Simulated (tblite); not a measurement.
Species: C5H11N.
Atom-mapped SMILES: `[CH3:1]/[CH:2]=[CH:3]/[CH2:4][NH:5][CH3:6]` (hydrogens: H7, H8, H9 on C1; H10 on C2; H11 on C3; H12, H13 on C4; H14 on N5; H15, H16, H17 on C6)

Structure used (GFN2-xTB), in Å, numbered top down from 1:
```xyz
17
C5H11N angstrom
C      2.793    0.008    0.639
C      1.580   -0.572   -0.009
C      0.487    0.107   -0.316
C     -0.737   -0.502   -0.940
N     -1.909   -0.539   -0.074
C     -2.472    0.757    0.244
H      3.656   -0.091   -0.021
H      3.021   -0.527    1.560
H      2.649    1.061    0.870
H      1.640   -1.628   -0.243
H      0.426    1.163   -0.087
H     -0.525   -1.534   -1.236
H     -1.018    0.063   -1.835
H     -1.676   -1.033    0.783
H     -2.713    1.269   -0.688
H     -3.395    0.604    0.803
H     -1.814    1.408    0.838
```

Computed with GFN2-xTB (tblite): harmonic, unscaled wavenumbers at the GFN2-xTB geometry, gas phase. The method is semi-empirical: single wavenumbers can be off by several per cent or more. One conformer, not necessarily the lowest.

Harmonic wavenumbers (cm⁻¹): 39.9, 99.4, 144.5, 173.6, 227.8, 276.2, 346.1, 470.8, 498.4, 741.6, 791.7, 912.5, 954.2, 978.7, 1007.5, 1040.3, 1071.8, 1103.5, 1121.4, 1152.0, 1164.5, 1249.6, 1267.7, 1295.4, 1322.4, 1400.7, 1403.0, 1418.7, 1465.6, 1479.5, 1487.1, 1491.0, 1502.2, 1735.7, 2870.4, 2935.5, 2955.0, 2995.6, 3003.0, 3009.7, 3010.8, 3036.7, 3046.4, 3058.3, 3355.0.

A = 9392, B = 1509, C = 1409 MHz; mass 85.089 u (most abundant isotopes); point group C1, symmetry number 1.

Q: What is the zero-point energy?

A: Half the sum of the wavenumbers: 33056 cm⁻¹ = 395.43 kJ/mol.

Q: Give the ideal-gas entropy at 200 K and 1 bar in the rigid-rotor, harmonic-oscillator model (classical rotation).

A: Translation 155.98, rotation 108.74, vibration 60.14: S = 324.9 J/(mol K).

Q: And Cp and H(200 K) − H(0)?

A: Cp = 94.07 J/(mol K), of which vibrations give 60.81 (their classical limit is 45 R = 374.2); H(200 K) − H(0) = 13.09 kJ/mol without the zero-point energy, 6.44 from vibrations.

Q: Blend soft modes into free rotors: weight 1/[1 + (100 cm⁻¹/ν̃)⁴] for the oscillator and the rest for a rotor with moment μB/(μ + B), μ = h/(8π²ν), B = 10⁻⁴⁴ kg m². What vibrational entropy results?

A: 55.45 J/(mol K) in place of 60.14, which changes −T·S at 200 K by +0.94 kJ/mol.

Q: What must be added to the electronic energy to get the Gibbs energy at 200 K and 1 bar?

A: ZPE + [H(200 K) − H(0)] − T·S = 395.43 + 13.09 − 64.97 = 343.55 kJ/mol.

Q: How do the functions run with temperature in this model?

A: 
```tsv
T (K)	S (J/(mol K))	Cp (J/(mol K))	H − H(0) (kJ/mol)	G − H(0) (kJ/mol)	ln q(vib)
50	229.3	49.6	2.00	-9.46	0.46
100	269.5	67.8	4.96	-21.99	1.39
298.15	367.6	123.2	23.70	-85.91	5.22
373.15	398.0	148.4	33.88	-114.63	6.61
500	447.2	188.8	55.33	-168.25	8.97
750	536.0	249.5	110.63	-291.39	13.60
1000	613.8	290.9	178.50	-435.34	18.08
```

q(vib) and H(0) count from the zero-point level.

Q: Which modes carry the vibrational entropy at 200 K?

A: 39.9 cm⁻¹: 18.72; 99.4 cm⁻¹: 11.28; 144.5 cm⁻¹: 8.36; 173.6 cm⁻¹: 6.99; 227.8 cm⁻¹: 5.08; 276.2 cm⁻¹: 3.85 J/(mol K); the other 39 give 5.87 together.

Hindered rotation and anharmonicity are outside this model. Other conformers, if any are populated, would add a mixing term that is left out. The structure is chiral; the term R ln 2 for an equal mix with its mirror image is left out.
